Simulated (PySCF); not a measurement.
Predicted microwave data (PySCF 2.14.0, PBE0-D3(BJ)/def2-TZVP geometry optimisation, gas phase) for one isomer of C4H11N:

| Item | Value |
| --- | --- |
| Rotational constants | A = 18816, B = 2065, C = 1959 MHz |
| Dipole components | \|μa\| = 0.05 D, \|μb\| = 0.18 D, \|μc\| = 0.85 D |
| Inertial defect | -13.64 u·Å² |
| κ | -0.99 |

Problem. Which structure is it? (One computed conformer of each.)
A. `[CH3:1][NH:2][CH:3]([CH3:4])[CH3:5]` with C1–N2–C3–C4 71°
B. `[CH3:1][CH2:2][CH2:3][NH:4][CH3:5]` with C1–C2–C3–N4 180°, C2–C3–N4–C5 178°
C. `[CH3:1][CH2:2][C@@H:3]([CH3:4])[NH2:5]` with C1–C2–C3–C4 -65°, C2–C3–N5–H -71° and 173° (sec-butylamine)
D. `[CH3:1][CH2:2][N:3]([CH3:4])[CH3:5]` with C1–C2–N3–C4 -65°
E. tert-butylamine, `CC(C)(C)N`

Solution. B. It is CCCNC, a near-prolate asymmetric top. The candidates at the same level (rigid rotor, commonest isotopes):

```tsv
SMILES	A (MHz)	B (MHz)	C (MHz)	μa (D)	μb (D)	μc (D)	Δ (u·Å²)	point group	rotor
CCCNC	18816	2065	1959	0.05	0.18	0.85	-13.64	–	near-prolate asymmetric top
CC[C@@H](C)N	6309	3841	3132	0.51	0.90	0.56	-50.28	C1	asymmetric top
CNC(C)C	7602	3662	2739	0.06	0.40	0.83	-19.99	C1	asymmetric top
CCN(C)C	8173	3660	2796	0.03	0.04	0.47	-19.18	C1	asymmetric top
CC(C)(C)N	4647	4618	4534	0.00	1.20	0.02	-106.72	Cs	asymmetric top
```

`CNC(C)C` has B 77 % too high; `CC(C)(C)N` has C 131 % too high; `CCN(C)C` has B 77 % too high; `CC[C@@H](C)N` has B 86 % too high. No structure here is proved a minimum.

Run times: 5 timed runs behind this (PBE0-D3(BJ)/def2-TZVP geometry optimisation; inputs of 16 atoms) took 1.7 to 3 min of wall time each (median 2.2 min), on one thread of Arm Neoverse V1 or Intel Xeon 6975P-C. The hosts were shared with other jobs, which can slow a run.
